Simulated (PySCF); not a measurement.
# C₅H₆O: a tour of settings, part 2 of 2

PySCF 2.14.0. Atoms count from 0. The steps go on from the part before.

## Step 4: J couplings: BHandHLYP/6-311G**

The job: settings as JSON, then the geometry in Å.

```
{"job": {"kind": "j", "xc": "BHandHLYP", "basis": "6-311G**"}, "charge": 0, "multiplicity": 1}
C      1.716203    -0.232380    -0.097924
C      0.242590    -0.162486    -0.030059
C     -0.759080    -1.064888    -0.052812
C     -1.786501    -0.025424     0.077161
O     -2.980828     0.024592     0.140864
C     -0.666148     1.042439     0.105618
H      2.103542    -0.796935     0.750291
H      2.030267    -0.751292    -1.003096
H      2.150702     0.763882    -0.088009
H     -0.799389    -2.135616    -0.132406
H     -0.583361     1.600118     1.037384
H     -0.666797     1.737305    -0.733038
```

Level: BHandHLYP/6-311G** indirect spin-spin coupling, non-relativistic, gas phase.

The log of the run:

```text
coarse grid: 10240 points
cycle   1  E = -269.0885394839  dE =  1.243e+00  |g| = 7.644e-01  |ddm| = 2.876e+00
cycle   2  E = -268.9354233458  dE =  1.531e-01  |g| = 1.224e+00  |ddm| = 1.972e+00
cycle   3  E = -269.2122634253  dE = -2.768e-01  |g| = 8.590e-02  |ddm| = 1.346e+00
cycle   4  E = -269.2139348556  dE = -1.671e-03  |g| = 4.105e-02  |ddm| = 1.048e-01
cycle   5  E = -269.2143770425  dE = -4.422e-04  |g| = 5.683e-03  |ddm| = 4.351e-02
cycle   6  E = -269.2143878503  dE = -1.081e-05  |g| = 3.230e-03  |ddm| = 9.752e-03
cycle   7  E = -269.2143907560  dE = -2.906e-06  |g| = 1.204e-03  |ddm| = 5.653e-03
final grid: 99480 points
cycle   8  E = -269.2183247964  dE = -1.079e-05  |g| = 3.563e-03  |ddm| = 1.440e-02
cycle   9  E = -269.2183235514  dE =  1.245e-06  |g| = 4.580e-03  |ddm| = 5.389e-03
cycle  10  E = -269.2183275943  dE = -4.043e-06  |g| = 6.598e-04  |ddm| = 3.651e-03
cycle  11  E = -269.2183276756  dE = -8.139e-08  |g| = 1.045e-04  |ddm| = 5.240e-04
cycle  12  E = -269.2183276781  dE = -2.503e-09  |g| = 5.138e-05  |ddm| = 1.992e-04
cycle  13  E = -269.2183276788  dE = -6.982e-10  |g| = 1.895e-05  |ddm| = 5.007e-05
converged SCF energy = -269.2183276788

Indirect spin-spin couplings (Hz)
  i      j    bonds     total        FC       PSO       DSO        SD
  0 C    1 C    1     53.911    55.264    -1.565     0.213         -
  0 C    2 C    2      0.990     1.518    -0.472    -0.056         -
  0 C    3 C    3     11.832    11.858     0.040    -0.066         -
  0 C    5 C    2      2.778     2.952    -0.145    -0.029         -
  0 C    6 H    1    131.968   130.077     1.255     0.636         -
  0 C    7 H    1    132.332   130.455     1.243     0.635         -
  0 C    8 H    1    135.906   134.104     1.168     0.634         -
  0 C    9 H    3      1.884     2.026     0.058    -0.200         -
  0 C   10 H    3      1.210     1.262     0.101    -0.153         -
  0 C   11 H    3      1.197     1.250     0.103    -0.156         -
  1 C    2 C    1     75.548    84.870    -9.554     0.232         -
  1 C    3 C    2    -14.682   -14.678    -0.094     0.091         -
  1 C    4 O    3     -3.137    -4.421     1.214     0.070         -
  1 C    5 C    1     43.045    43.560    -0.754     0.239         -
  1 C    6 H    2    -11.900   -11.819    -0.003    -0.078         -
  1 C    7 H    2    -11.284   -11.158    -0.041    -0.085         -
  1 C    8 H    2     -8.790    -8.393    -0.304    -0.093         -
  1 C    9 H    2     -0.632     0.909    -1.007    -0.533         -
  1 C   10 H    2     -9.158    -9.201     0.179    -0.136         -
  1 C   11 H    2     -9.129    -9.172     0.180    -0.137         -
  2 C    3 C    1     59.819    62.065    -2.534     0.288         -
  2 C    4 O    2     -1.051    -2.061     0.956     0.054         -
  2 C    5 C    2     13.718    13.844    -0.132     0.006         -
  2 C    6 H    3      6.361     6.582    -0.092    -0.129         -
  2 C    7 H    3      6.020     6.266    -0.135    -0.111         -
  2 C    8 H    3      7.634     7.776     0.336    -0.478         -
  2 C    9 H    1    174.637   173.850    -0.090     0.876         -
  2 C   10 H    3      8.368     8.676     0.131    -0.438         -
  2 C   11 H    3      8.268     8.575     0.131    -0.438         -
  3 C    4 O    1     27.444     9.759    17.764    -0.079         -
  3 C    5 C    1     41.468    41.252    -0.061     0.276         -
  3 C    6 H    4     -4.289    -4.194     0.137    -0.232         -
  3 C    7 H    4     -3.932    -3.840     0.146    -0.238         -
  3 C    8 H    4     -0.860    -0.814     0.198    -0.244         -
  3 C    9 H    2      1.648     2.016    -0.043    -0.324         -
  3 C   10 H    2     -8.823    -9.020     0.219    -0.022         -
  3 C   11 H    2     -8.807    -9.004     0.221    -0.024         -
  4 O    5 C    2     -2.553    -3.041     0.441     0.047         -
  4 O    6 H    5     -1.293    -1.509     0.056     0.160         -
  4 O    7 H    5     -1.146    -1.353     0.047     0.161         -
  4 O    9 H    3      0.188    -0.137     0.141     0.184         -
  4 O   10 H    3     -0.364    -0.386    -0.140     0.162         -
  4 O   11 H    3     -0.364    -0.386    -0.141     0.163         -
  5 C    6 H    3      3.346     3.418     0.222    -0.294         -
  5 C    7 H    3      3.854     3.933     0.239    -0.317         -
  5 C    8 H    3      4.166     4.184    -0.096     0.078         -
  5 C    9 H    3     15.207    15.353     0.480    -0.626         -
  5 C   10 H    1    144.321   142.679     0.759     0.884         -
  5 C   11 H    1    144.587   142.947     0.756     0.883         -
  6 H    7 H    2    -23.821   -23.610     2.398    -2.609         -
  6 H    8 H    2    -15.398   -15.148     2.503    -2.753         -
  6 H    9 H    4     -3.706    -3.611     0.214    -0.309         -
  6 H   10 H    4     -3.587    -3.464     0.475    -0.598         -
  6 H   11 H    4     -4.037    -3.774     1.341    -1.605         -
  7 H    8 H    2    -14.695   -14.440     2.518    -2.773         -
  7 H    9 H    4     -3.310    -3.228     0.126    -0.208         -
  7 H   10 H    4     -3.768    -3.500     1.367    -1.635         -
  7 H   11 H    4     -3.257    -3.116     0.579    -0.721         -
  8 H    9 H    4     -0.921    -0.598     1.454    -1.777         -
  8 H   10 H    4     -0.562    -0.581    -0.181     0.200         -
  8 H   11 H    4     -0.577    -0.608    -0.239     0.270         -
  9 H   10 H    4     -2.830    -2.427     1.752    -2.155         -
  9 H   11 H    4     -2.855    -2.452     1.753    -2.156         -
 10 H   11 H    2    -17.762   -17.659     2.253    -2.357         -
```

Wall time 10 s (1 thread of Arm Neoverse V2, shared host); peak memory 0.66 GiB.

This basis has no tight s functions, so the Fermi-contact terms are rough.

Key values: J(C2,H9) 174.6 Hz, J(C5,H10) 144.5 Hz, J(C0,H6) 133.4 Hz (means over like pairs).

## Step 5: J couplings: B97-D/def2-SVP

Same as in step 4 but for these lines:

```diff
@@ -1,2 +1,2 @@
-{"job": {"kind": "j", "xc": "BHandHLYP", "basis": "6-311G**"}, "charge": 0, "multiplicity": 1}
+{"job": {"kind": "j", "xc": "B97-D", "basis": "def2-SVP", "scf": {"max_cycle": 3}}, "charge": 0, "multiplicity": 1}
 C      1.716203    -0.232380    -0.097924
```

Method: B97-D/def2-SVP indirect spin-spin coupling, non-relativistic, gas phase.

The log of the run:

```text
final grid: 99480 points
cycle   1  E = -268.7535381494  dE =  8.054e-01  |g| = 8.787e-01  |ddm| = 4.004e+00
cycle   2  E = -266.1747333058  dE =  2.579e+00  |g| = 2.771e+00  |ddm| = 3.933e+00
cycle   3  E = -268.7455236038  dE = -2.571e+00  |g| = 7.737e-01  |ddm| = 3.867e+00
SCF not converged, last energy = -268.7455236038
```

It took 2.5 s on 1 thread of Arm Neoverse V2, shared host.

Why it failed: The cap of 3 cycles ended the SCF at a gradient of 7.7e-01. The remedy is to raise the cap. Numbers printed on the way are no properties of the molecule.

## Step 6: Ultraviolet spectrum: PBE0/def2-SVPD

Same as in step 5 but for these lines:

```diff
@@ -1,2 +1,2 @@
-{"job": {"kind": "j", "xc": "B97-D", "basis": "def2-SVP", "scf": {"max_cycle": 3}}, "charge": 0, "multiplicity": 1}
+{"job": {"kind": "uv", "xc": "PBE0", "basis": "def2-SVPD", "nstates": 6, "ntriplets": 0, "tda": true, "grid": 1}, "charge": 0, "multiplicity": 1}
 C      1.716203    -0.232380    -0.097924
```

Method: TDA PBE0/def2-SVPD, vertical, gas phase, core orbitals frozen in the response.

The log of the run:

```text
final grid: 45912 points
cycle   1  E = -268.7037326809  dE =  9.792e-01  |g| = 7.349e-01  |ddm| = 5.382e+00
cycle   2  E = -268.3122929262  dE =  3.914e-01  |g| = 1.569e+00  |ddm| = 3.528e+00
cycle   3  E = -268.8142197530  dE = -5.019e-01  |g| = 1.638e-01  |ddm| = 2.861e+00
cycle   4  E = -268.8206094358  dE = -6.390e-03  |g| = 5.318e-02  |ddm| = 3.583e-01
cycle   5  E = -268.8212559221  dE = -6.465e-04  |g| = 1.860e-02  |ddm| = 1.191e-01
cycle   6  E = -268.8213350216  dE = -7.910e-05  |g| = 5.129e-03  |ddm| = 3.517e-02
cycle   7  E = -268.8213412453  dE = -6.224e-06  |g| = 1.474e-03  |ddm| = 1.220e-02
cycle   8  E = -268.8213417627  dE = -5.173e-07  |g| = 3.818e-04  |ddm| = 3.036e-03
cycle   9  E = -268.8213417970  dE = -3.434e-08  |g| = 7.576e-05  |ddm| = 9.834e-04
cycle  10  E = -268.8213417982  dE = -1.198e-09  |g| = 3.259e-05  |ddm| = 2.082e-04
cycle  11  E = -268.8213417985  dE = -2.769e-10  |g| = 5.897e-06  |ddm| = 9.295e-05
converged SCF energy = -268.8213417985

Static polarisability (au): isotropic 60.657, principal 42.410 59.323 80.237

Singlet excitations
state   eV       nm        f      main configurations
  1   3.9674    312.5   0.00000   H->L 0.97
  2   6.1056    203.1   0.26506   H-1->L 0.86
  3   6.4418    192.5   0.00101   H->L+2 0.94
  4   6.6955    185.2   0.03035   H->L+1 0.94
  5   6.9763    177.7   0.00081   H-2->L 0.98
  6   7.1902    172.4   0.00000   H-1->L+1 0.98
```

Wall time 7.5 s (1 thread of Arm Neoverse V2, shared host); peak memory 0.7 GiB.

Frontier orbitals and where they lie:

| orbital | eV | atoms |
| --- | --- | --- |
| HOMO−3 | -10.53 | O4 44 %, C3 21 %, C5 16 % |
| HOMO−2 | -10.08 | C5 25 %, C1 23 %, C0 12 % |
| HOMO−1 | -7.88 | C2 33 %, C1 25 %, O4 10 % |
| HOMO | -7.16 | O4 57 %, C5 14 %, C3 14 % |
| LUMO | -1.32 | C1 33 %, O4 18 %, C3 17 % |
| LUMO+1 | 0.47 | C0 30 %, C1 10 %, H8 10 % |
| LUMO+2 | 1.06 | C2 22 %, C3 22 %, O4 15 % |

With each of the 6 states as a Gaussian band of 0.4 eV half-width at 1/e, the curve within the window shown has maxima at 203 nm (ε 11,000) L/(mol cm). Beyond the last state computed it falls off for lack of states. The curve at chosen wavelengths:

| nm | ε (L/mol/cm) |
| --- | --- |
| 166 | 30 |
| 174 | 390 |
| 182 | 1546 |
| 190 | 4378 |
| 198 | 9383 |
| 206 | 10473 |
| 214 | 6147 |
| 223 | 1807 |
| 231 | 393 |
| 239 | 62 |
| 247 | 8 |
| 255 | 1 |
| 263 | 0 |
| 271 | 0 |
| 279 | 0 |
| 287 | 0 |
| 295 | 0 |
| 303 | 0 |
| 311 | 0 |
| 320 | 0 |
| 328 | 0 |
| 336 | 0 |
| 344 | 0 |
| 352 | 0 |
| 360 | 0 |
| 368 | 0 |

Ground-state properties from the same run:

| property | computed |
| --- | --- |
| dipole moment (D) | 4.54 |
| polarisability (Å³) | 8.99 |
| HOMO–LUMO gap (eV) | 5.84 |
| −ε(HOMO) (eV) | 7.16 |

## Step 7: Side by side: spin-spin couplings

Couplings (Hz), each a mean over the pairs like the one named, with basis size and wall time:

| run | C2–H9 | C5–H10 | C0–H6 | C1–C2 | C2–C3 | C0–C1 | C1–C5 | functions | time |
| --- | --- | --- | --- | --- | --- | --- | --- | --- | --- |
| PBE/3-21G | 109.9 | 104.4 | 99.2 | 51.8 | 36.6 | 32.3 | 30.2 | 66 | 4.7 s |
| BHandHLYP/6-311G** | 174.6 | 144.5 | 133.4 | 75.5 | 59.8 | 53.9 | 43.0 | 144 | 10 s |

## Step 8: Results

The summary covers parts 1 to 2.

| quantity | value |
| --- | --- |
| ¹³C shifts against TMS (PBE0/pcSseg-1) | 187.0, 186.1, 142.4, 55.9, 17.8 ppm |
| ¹H shifts against TMS (PBE0/pcSseg-1, means over atoms taken as alike) | 5.91, 3.19, 2.48 ppm |
| ¹⁷O shifts against H2O (PBE0/pcSseg-1) | 590.0 ppm |
| largest coupling of the table (PBE/3-21G) | ¹J(C,H) C2–H9, 109.9 Hz |
| lowest singlet (PBE0/def2-SVPD) | 3.97 eV (313 nm), f = 0.000 |
| brightest single state of those computed | state 2, 6.11 eV, f = 0.265 |
| range of J(C2,H9), mean over like pairs | 109.9 to 174.6 Hz |
| property runs in this session | 5, of which 1 failed and 0 gave unsound results |

What this shows: Single values in the summary come from the first sound run of each kind (PBE0/pcSseg-1; PBE/3-21G; PBE0/def2-SVPD), which need not be the best level. H9 (hydrogen on an α carbon of a C=C–C=O unit) lies farthest downfield among hydrogen, at 5.91 ppm; attached to an sp2 carbon and in the plane of the double bond. At PBE0/pcSseg-1: The widest tensor belongs to O4: span 1102 ppm, with a paramagnetic part of -650 ppm. The basis of PBE/3-21G has no polarisation functions, so its couplings are far from converged. Of the pairs tabulated at PBE/3-21G, C2–H9 couples most strongly (109.9 Hz; Fermi contact 108.8 Hz). Couplings across rotatable bonds belong to this one conformer; where others are populated, the observed values are averages. The first singlet state (HOMO→LUMO 0.97) lies at 3.97 eV and is dark; of the 6 states computed, the strongest absorption comes from state 2 at 6.11 eV. The coupling C2–H9, as a mean over pairs of its kind, runs from 109.9 Hz (PBE/3-21G) to 174.6 Hz (BHandHLYP/6-311G**). Couplings from bases without tight functions are rough.
